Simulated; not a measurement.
Species: sum formula AlN₂OH₅, charge 0, multiplicity 1. 
Geometry from a B3LYP-D3(BJ)/def2-TZVP optimisation:
```
Al
O 1 1.7018
H 2 0.9562 1 125.06
N 1 1.7662 2 116.55 3 180.00
H 4 1.0064 1 125.82 2 180.00
H 4 1.0071 5 110.48 1 -180.00
N 1 1.7717 2 122.20 3 0.00
H 7 1.0069 1 125.19 2 0.00
H 7 1.0073 8 109.97 1 180.00
```
Charge 0, spin multiplicity 1.


Wanted: enthalpy of formation at 298 K (from the atomisation energy, B3LYP-D3(BJ)/def2-TZVP harmonic zero-point and thermal terms from the program, and the atoms' enthalpies of formation in the G2/97 table; no spin-orbit terms, and no core term in the frozen-core levels), in kJ/mol. Correlated levels leave the core frozen unless marked. Open shells are spin-unrestricted. No spin-orbit coupling. Non-relativistic. The coupled-cluster limit lacks core correlation, which all-electron functionals hold. Basis-set limits of correlation are two-point, X^-3; Hartree-Fock from the larger set.

```json
[
 {"level": "BLYP-D4/def2-TZVPD", "program": "unnamed code + dftd4", "enthalpy of formation at 298 K (kJ/mol)": "-509.6"}
]
```

Q: What does CCSD(T)/CBS(aug-cc-pV(T+d)Z,aug-cc-pV(Q+d)Z) give?

A: -509.3 kJ/mol
